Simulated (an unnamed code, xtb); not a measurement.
**C3HF2−: 5 structures ranked**

5 gas-phase structures of C3HF2−, found in a search over its isomers (lower ones may exist). Each was relaxed with GFN2-xTB:

A. `FC1=[C-][C@@H]1F`, a singlet
B. `[C-]#CC(F)F`, a singlet
C. `[CH-]=C=C(F)F`, a singlet
D. a singlet given by its coordinates
E. `FC1(F)[C-]=C1`, a singlet

D (Å):

```yaml
atoms:
  - { symbol: C, position_ang: [-0.2738, 1.9247, -1.8941] }
  - { symbol: C, position_ang: [0.3175, 1.2790, -0.9654] }
  - { symbol: C, position_ang: [1.3093, 0.7259, -0.2981] }
  - { symbol: F, position_ang: [-1.6634, 2.2190, -1.8678] }
  - { symbol: F, position_ang: [1.7079, -0.6292, -0.4984] }
  - { symbol: H, position_ang: [1.9586, 1.1789, 0.4421] }
```

Close contacts (Å): C1–C2 1.28, C1–F4 1.42, C2–C3 1.32, C3–F5 1.43, C3–H6 1.08.

Q: Make a reasoned guess at their ranking by r2SCAN-D4/def2-SVPD single-point energy.

A: Calculated order at r2SCAN-D4/def2-SVPD: B (0.0), E (10.8), D (16.8), A (20.8), C (21.0) kcal/mol. Less than 1 kcal/mol parts A and C, so the order within that pair means little.

Energies above the lowest of each column, in kcal/mol; the last columns are at PBE0-D3(BJ)/def2-SVPD geometries and were run for some of them only (a dash: not run or not comparable):

| structure | GFN2-xTB | HF/STO-3G | r2SCAN-D4/def2-SVPD | PBE0-D3(BJ)/def2-SVPD | CCSD(T)/def2-SVPD + ΔMP2/def2-TZVPPD |
| --- | --- | --- | --- | --- | --- |
| B | 7.6 | 0.0 | 0.0 | 0.0 | 0.0 |
| E | 7.6 | 10.9 | 10.8 | 6.8 | 15.6 |
| D | 0.6 | 16.9 | 16.8 | 14.3 | 19.6 |
| A | 12.9 | 20.7 | 20.8 | – | – |
| C | 0.0 | 18.9 | 21.0 | – | – |

CCSD(T)/def2-SVPD + ΔMP2/def2-TZVPPD puts B lowest of those it was run on; GFN2-xTB picks C. Frequencies (PBE0-D3(BJ)/def2-SVPD) were run for B, D, E alone. ΔMP2 is the change of the MP2 energy from the smaller to the larger basis.

Over these structures GFN2-xTB departs from r2SCAN-D4/def2-SVPD by 8.4 kcal/mol on average once a common shift is removed. The r2SCAN-D4/def2-SVPD energy: about 1.5 s on a shared host. (unnamed code, xtb 6.7.1.)

Hardware for the timed runs behind this: 2 threads of Arm Neoverse V1. The machines were shared, and the unnamed code was a development build.
